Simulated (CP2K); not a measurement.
# HF/STO-3G run of NOF (nitrosyl fluoride), part 2 of 2

CP2K 2026.2.

## 3. The doublet cation, same level

File gas.inp:

```
&GLOBAL
  PROJECT_NAME gas
  RUN_TYPE ENERGY
  PRINT_LEVEL MEDIUM
&END GLOBAL
&FORCE_EVAL
  METHOD Quickstep
  &DFT
    BASIS_SET_FILE_NAME ./sto_3g.basis
    POTENTIAL_FILE_NAME POTENTIAL
    CHARGE 1
    MULTIPLICITY 2
    UNRESTRICTED_KOHN_SHAM T
    &QS
      METHOD GAPW
      EPS_DEFAULT 1.0E-10
    &END QS
    &MGRID
      CUTOFF 280
      REL_CUTOFF 50
      NGRIDS 4
    &END MGRID
    &POISSON
      PERIODIC NONE
      POISSON_SOLVER MULTIPOLE
    &END POISSON
    &SCF
      SCF_GUESS ATOMIC
      EPS_SCF 1.0E-06
      MAX_SCF 40
      &OT ON
        MINIMIZER CG
        PRECONDITIONER FULL_SINGLE_INVERSE
        LINESEARCH 3PNT
      &END OT
      &OUTER_SCF
        EPS_SCF 1.0E-06
        MAX_SCF 10
      &END OUTER_SCF
    &END SCF
    &XC
      &XC_FUNCTIONAL NONE
      &END XC_FUNCTIONAL
      &HF
        FRACTION 1
        &SCREENING
          EPS_SCHWARZ 1.0E-10
          SCREEN_ON_INITIAL_P F
        &END SCREENING
        &INTERACTION_POTENTIAL
          POTENTIAL_TYPE COULOMB
        &END INTERACTION_POTENTIAL
        &MEMORY
          MAX_MEMORY 1050
        &END MEMORY
      &END HF
    &END XC
    &PRINT
      &MOMENTS
        PERIODIC F
        REFERENCE COM
        MAX_MOMENT 1
      &END MOMENTS
      &MO_CUBES
        NLUMO 5
        NHOMO -1
        WRITE_CUBE F
      &END MO_CUBES
      &LOWDIN ON
      &END LOWDIN
      &HIRSHFELD OFF
      &END HIRSHFELD
    &END PRINT
  &END DFT
  &SUBSYS
    &CELL
      ABC [angstrom] 8.9 7.7 8
      PERIODIC NONE
    &END CELL
    &COORD
      UNIT bohr
      O      1.6409437     0.4591468     0.9538204
      N      0.2814369    -0.9118684     0.0565217
      F     -1.9223995     0.4527406    -1.0103421
    &END COORD
    &TOPOLOGY
      &CENTER_COORDINATES
      &END CENTER_COORDINATES
    &END TOPOLOGY
    &KIND O
      BASIS_SET STO-3G
      POTENTIAL ALL
      LEBEDEV_GRID 194
      RADIAL_GRID 100
    &END KIND
    &KIND N
      BASIS_SET STO-3G
      POTENTIAL ALL
      LEBEDEV_GRID 194
      RADIAL_GRID 100
    &END KIND
    &KIND F
      BASIS_SET STO-3G
      POTENTIAL ALL
      LEBEDEV_GRID 194
      RADIAL_GRID 100
    &END KIND
  &END SUBSYS
&END FORCE_EVAL
```

On the command line:

```sh
$ OMP_NUM_THREADS=1 cp2k.psmp -i gas.inp -o gas.out
```

Log:

```text
CP2K| version string:                                       CP2K version 2026.2
 CP2K| Input file name                                                   gas.inp

 GLOBAL| Basis set file name                                      ./sto_3g.basis
 GLOBAL| Potential file name                                           POTENTIAL
 GLOBAL| Coordinate file name                                      __STD_INPUT__
 GLOBAL| Method name                                                        CP2K
 GLOBAL| Project name                                                        gas
 GLOBAL| Run type                                                         ENERGY
 GLOBAL| FFT library                                                       FFTW3
 GLOBAL| Diagonalization library                                       ScaLAPACK
 GLOBAL| Global print level                                               MEDIUM
 GLOBAL| Total number of message passing processes                             1
 GLOBAL| Number of threads for this process                                    1
 GLOBAL| CPU model name                                                  UNKNOWN

 CELL| Volume [angstrom^3]:                                           548.240000
 CELL| Vector a [angstrom]:       8.900     0.000     0.000   |a| =     8.900000
 CELL| Vector b [angstrom]:       0.000     7.700     0.000   |b| =     7.700000
 CELL| Vector c [angstrom]:       0.000     0.000     8.000   |c| =     8.000000
 CELL| Angle (b,c), alpha [degree]:                                    90.000000
 CELL| Angle (a,c), beta  [degree]:                                    90.000000
 CELL| Angle (a,b), gamma [degree]:                                    90.000000
 CELL| Numerically orthorhombic:                                             YES
 CELL| Periodicity                                                          NONE

 GENERATE|  Preliminary Number of Bonds generated:                             0
 GENERATE|  Achieved consistency in connectivity generation.

 PW_GRID| Information for grid number                                          1
 PW_GRID| Cutoff [a.u.]                                                     40.2
 PW_GRID| spherical cutoff:                                                   NO
 PW_GRID|   Bounds   1              0      49                Points:          50
 PW_GRID|   Bounds   2              0      49                Points:          50
 PW_GRID|   Bounds   3              0      49                Points:          50
 PW_GRID| Volume element (a.u.^3)  0.2960E-01     Volume (a.u.^3)      3699.7070
 PW_GRID| Grid span                                                    HALFSPACE

 DFT| Spin unrestricted (spin-polarized) Kohn-Sham calculation               UKS
 DFT| Multiplicity                                                             2
 DFT| Number of spin states                                                    2
 DFT| Charge                                                                   1
 DFT| Self-interaction correction (SIC)                                       NO
 DFT| Cutoffs: density                                              1.000000E-10
 DFT|          gradient                                             1.000000E-10
 DFT|          tau                                                  1.000000E-10
 DFT|          cutoff_smoothing_range                               0.000000E+00
 DFT| XC density smoothing                                                  NONE
 DFT| XC derivatives                                                          PW

 FUNCTIONAL| NO EXCHANGE-CORRELATION FUNCTIONAL USED.

 QS| Method:                                                                GAPW
 QS| Density plane wave grid type                        NON-SPHERICAL FULLSPACE
 QS| Number of grid levels:                                                    4
 QS| Density cutoff [a.u.]:                                                140.0
 QS| Multi grid cutoff [a.u.]: 1) grid level                               140.0
 QS|                           2) grid level                                46.7
 QS|                           3) grid level                                15.6
 QS|                           4) grid level                                 5.2
 QS| Grid level progression factor:                                          3.0
 QS| Relative density cutoff [a.u.]:                                        25.0
 QS| Interaction thresholds: eps_pgf_orb:                                1.0E-05
 QS|                         eps_filter_matrix:                          0.0E+00
 QS|                         eps_core_charge:                            1.0E-12
 QS|                         eps_rho_gspace:                             1.0E-10
 QS|                         eps_rho_rspace:                             1.0E-10
 QS|                         eps_gvg_rspace:                             1.0E-05
 QS|                         eps_ppl:                                    1.0E-02
 QS|                         eps_ppnl:                                   1.0E-07
 QS| GAPW|      One center basis from orbital basis primitives
 QS| GAPW|                   eps_fit:                                    1.0E-04
 QS| GAPW|                   eps_iso:                                    1.0E-12
 QS| GAPW|                   eps_svd:                                    1.0E-08
 QS| GAPW|                   eps_cpc:                                    1.0E-10
 QS| GAPW|   atom-r-grid: quadrature:                                     GC_LOG
 QS| GAPW|      atom-s-grid:  max l :                                          2
 QS| GAPW|      max_l_rho0 :                                                   2

 ATOMIC KIND INFORMATION
[... 224 lines left out ...]
  Decoupling Energy:                                               0.1034607074
[... 39 lines left out ...]
  Decoupling Energy:                                               0.1028482247
[... 39 lines left out ...]
  Decoupling Energy:                                               0.1028031371
[... 39 lines left out ...]
  Decoupling Energy:                                               0.1034078588
[... 39 lines left out ...]
  Decoupling Energy:                                               0.1033289657
[... 39 lines left out ...]
  Decoupling Energy:                                               0.1032783394
[... 61 lines left out ...]
  Decoupling Energy:                                               0.1032913478
[... 39 lines left out ...]
  Decoupling Energy:                                               0.1033107992
[... 39 lines left out ...]
  Decoupling Energy:                                               0.1032994430
[... 39 lines left out ...]
  Decoupling Energy:                                               0.1032409774
[... 39 lines left out ...]
  Decoupling Energy:                                               0.1032413231
[... 39 lines left out ...]
  Decoupling Energy:                                               0.1032181368
[... 49 lines left out ...]
  Exchange-correlation energy:                                  0.00000000000000
[... 51 lines left out ...]
  Decoupling Energy:                                               0.1032197496
[... 39 lines left out ...]
  Decoupling Energy:                                               0.1032285498
[... 39 lines left out ...]
  Decoupling Energy:                                               0.1032102381
[... 39 lines left out ...]
  Decoupling Energy:                                               0.1031859446
[... 39 lines left out ...]
  Decoupling Energy:                                               0.1031493012
[... 39 lines left out ...]
  Decoupling Energy:                                               0.1031485217
[... 61 lines left out ...]
  Decoupling Energy:                                               0.1031705689
[... 39 lines left out ...]
  Decoupling Energy:                                               0.1031710031
[... 39 lines left out ...]
  Decoupling Energy:                                               0.1032185232
[... 39 lines left out ...]
  Decoupling Energy:                                               0.1032777935
[... 39 lines left out ...]
  Decoupling Energy:                                               0.1032607224
[... 39 lines left out ...]
  Decoupling Energy:                                               0.1032637714
[... 61 lines left out ...]
  Decoupling Energy:                                               0.1032642413
[... 39 lines left out ...]
  Decoupling Energy:                                               0.1032613886
[... 39 lines left out ...]
  Decoupling Energy:                                               0.1032620701
[... 39 lines left out ...]
  Decoupling Energy:                                               0.1032599052
[... 39 lines left out ...]
  Decoupling Energy:                                               0.1032604437
[... 39 lines left out ...]
  Decoupling Energy:                                               0.1032598340
[... 61 lines left out ...]
  Decoupling Energy:                                               0.1032597382
[... 39 lines left out ...]
  Decoupling Energy:                                               0.1032602865
[... 39 lines left out ...]
  Decoupling Energy:                                               0.1032602555
[... 39 lines left out ...]
  Decoupling Energy:                                               0.1032604961
[... 39 lines left out ...]
  Decoupling Energy:                                               0.1032604867
[... 39 lines left out ...]
  Decoupling Energy:                                               0.1032605375
[... 49 lines left out ...]
  Exchange-correlation energy:                                  0.00000000000000
[... 51 lines left out ...]
  Decoupling Energy:                                               0.1032605206
[... 39 lines left out ...]
  Decoupling Energy:                                               0.1032605051
[... 39 lines left out ...]
  Decoupling Energy:                                               0.1032604966
[... 39 lines left out ...]
  Decoupling Energy:                                               0.1032604877
[... 2 lines left out ...]
  *** SCF run converged in    26 steps ***

  Electronic density on regular grids:        -16.5287514819        6.4712485181
  Core density on regular grids:               24.0000000000        0.0000000000
  Hard and soft densities (Lebedev):          -25.8759850419      -19.4046988889
  Total Rho_soft + Rho1_hard - Rho1_soft      -23.0000376349
  Total charge density (r-space):               0.9999623651
  Total Rho_soft + Rho0_soft (g-space):         0.9999621883

  Overlap energy of the core charge distribution:               0.00000058888637
  Self energy of the core charge distribution:               -225.27308665585130
  Core Hamiltonian energy:                                    -19.08792576129303
  Hartree energy:                                              39.86740591335557
  Exchange-correlation energy:                                  0.00000000000000
  Hartree-Fock Exchange energy:                               -24.33753361268611

  GAPW| Exc from hard and soft atomic rho1:                     0.00000000000000
  GAPW| local Eh = 1 center integrals:                          3.65584396283383

  Total energy:                                              -225.17529556475469

  outer SCF iter =    7 RMS gradient =   0.92E-06 energy =       -225.1752955648
  outer SCF loop converged in   7 iterations or  784 steps

  Integrated spin density:                                          0.9999964465
  Integrated absolute spin density:                                 2.1104041361
  Ideal and single determinant S**2 :                    0.750000       1.035261

 !-----------------------------------------------------------------------------!
                     Mulliken Population Analysis

 #  Atom  Element  Kind  Atomic population (alpha,beta) Net charge  Spin moment
       1     O        1         4.358782     3.311751     0.329467     1.047031
       2     N        2         2.967081     3.587559     0.445359    -0.620478
       3     F        3         4.674137     4.100690     0.225173     0.573447
 # Total charge and spin       12.000000    11.000000     1.000000     1.000000

 !-----------------------------------------------------------------------------!

 LOWDIN POPULATION ANALYSIS

 #  Atom  Element  Kind  Atomic population (alpha,beta) Net charge  Spin moment
       1     O        1         4.309679     3.302903     0.387418     1.006776
       2     N        2         3.027187     3.586153     0.386660    -0.558967
       3     F        3         4.663134     4.110943     0.225923     0.552191
 # Total charge and spin       12.000000    11.000000     1.000000     1.000000

 ELECTRIC/MAGNETIC MOMENTS
  Reference Point [Bohr]              8.42091077      7.56659953      7.52303556
  Charges
    Electronic=    -23.00000000    Core=    24.00000000    Total=     1.00000000
  Dipoles are based on the traditional operator.
  Dipole moment [Debye]
    X=  0.9519500E+00 Y=  0.1173378E-01 Z=  0.5254878E+00  Total=      1.0874207

  Eigenvalues of the occupied subspace spin            1
 ---------------------------------------------
     -26.54128859    -21.13087259    -16.12940887     -2.13612853
      -1.96007257     -1.34951513     -1.21448989     -1.14395735
      -1.12609919     -0.95791768     -0.95640271     -0.89407866
 Fermi Energy [eV] :  -24.329118

  Eigenvalues of the occupied subspace spin            2
 ---------------------------------------------
     -26.52682728    -21.10101842    -16.14336484     -2.07794275
      -1.86127872     -1.28747247     -1.08754554     -1.07291210
      -1.04929749     -0.91681964     -0.90852099
 Fermi Energy [eV] :  -24.722113

  Using OT eigensolver for additional unoccupied orbitals spin            1
  Lowest Eigenvalues of the unoccupied subspace spin            1
 -----------------------------------------------------
 OT| Eigensolver reached convergence in 1 iterations
      -0.23843182     -0.08929111      0.39553519

  Using OT eigensolver for additional unoccupied orbitals spin            2
  Lowest Eigenvalues of the unoccupied subspace spin            2
 -----------------------------------------------------
 OT| Eigensolver reached convergence in 1 iterations
      -0.29036002     -0.24229198      0.05008772      0.41585628

 HOMO - LUMO gap [eV] :   17.841058
 HOMO - LUMO gap [eV] :   16.821015

 ENERGY| Total FORCE_EVAL ( QS ) energy [hartree]           -225.175295564754691

 MEMORY| Estimated peak process memory [MiB]                                 356

 -------------------------------------------------------------------------------
 ----                             MULTIGRID INFO                            ----
 -------------------------------------------------------------------------------
 count for grid        1:           2612          cutoff [a.u.]          140.00
 count for grid        2:            407          cutoff [a.u.]           46.67
 count for grid        3:             41          cutoff [a.u.]           15.56
 count for grid        4:              0          cutoff [a.u.]            5.19
 total gridlevel count  :           3060

 -------------------------------------------------------------------------------
 -                                                                             -
 -                                T I M I N G                                  -
 -                                                                             -
 -------------------------------------------------------------------------------
 SUBROUTINE                       CALLS  ASD         SELF TIME        TOTAL TIME
                                MAXIMUM       AVERAGE  MAXIMUM  AVERAGE  MAXIMUM
 CP2K                                 1  1.0    0.007    0.007   97.922   97.922
 qs_energies                          1  2.0    0.000    0.000   97.753   97.753
 scf_env_do_scf                       1  3.0    0.001    0.001   97.637   97.637
 scf_env_do_scf_inner_loop          784  4.0    0.099    0.099   96.681   96.681
 fft_wrap_pw1pw2                  11028  8.7    0.104    0.104   68.009   68.009
 fft_wrap_pw1pw2_140               4722  9.7    0.522    0.522   63.274   63.274
 qs_rho_update_rho_low              785  5.0    0.010    0.010   50.593   50.593
 calculate_rho_elec                1570  6.0    2.695    2.695   50.501   50.501
 density_rs2pw                     1570  7.0    0.059    0.059   46.174   46.174
 qs_ks_update_qs_env                791  5.0    0.004    0.004   42.600   42.600
 rebuild_ks_matrix                  784  6.0    0.002    0.002   42.564   42.564
 qs_ks_build_kohn_sham_matrix       784  7.0    0.090    0.090   42.563   42.563
 fft3d_s                          11029 10.7   41.045   41.045   41.071   41.071
 pw_gather_s                       7596 10.4   20.614   20.614   20.614   20.614
 prepare_gapw_den                   784  8.0    0.011    0.011   16.166   16.166
 -------------------------------------------------------------------------------

 -------------------------------------------------------------------------------
```

Run time: 98 s. Hardware: 1 thread of Arm Neoverse V2, shared host; peak memory 0.35 GiB.

## 4. Outcome

What follows sums up all 2 parts.

Level: HF/STO-3G.

| quantity | value |
| --- | --- |
| singlet NOF: total energy | -225.49634 Eh |
| singlet NOF: dipole moment | 0.37 D |
| singlet NOF: HOMO energy | -9.71 eV |
| singlet NOF: LUMO energy | 5.72 eV |
| singlet NOF: HOMO–LUMO gap | 15.42 eV |
| doublet cation: total energy | -225.17530 Eh |
| doublet cation: HOMO energy (highest over α and β) | -24.33 eV |
| doublet cation: LUMO energy (lowest over α and β) | -7.90 eV |
| doublet cation: ⟨S²⟩ | 1.035 |
| vertical ionisation energy (to the doublet cation) | 8.736 eV |

What this shows: Removing an electron at fixed nuclei costs 8.74 eV (843 kJ/mol). −ε(HOMO) before ionisation, 9.71 eV, is 0.97 eV above this ionisation energy. In a minimal basis such a difference can be off by several eV, whatever the method. ⟨S²⟩ (doublet cation) is 1.04 where a pure doublet has 0.75: the reference is spin-contaminated.
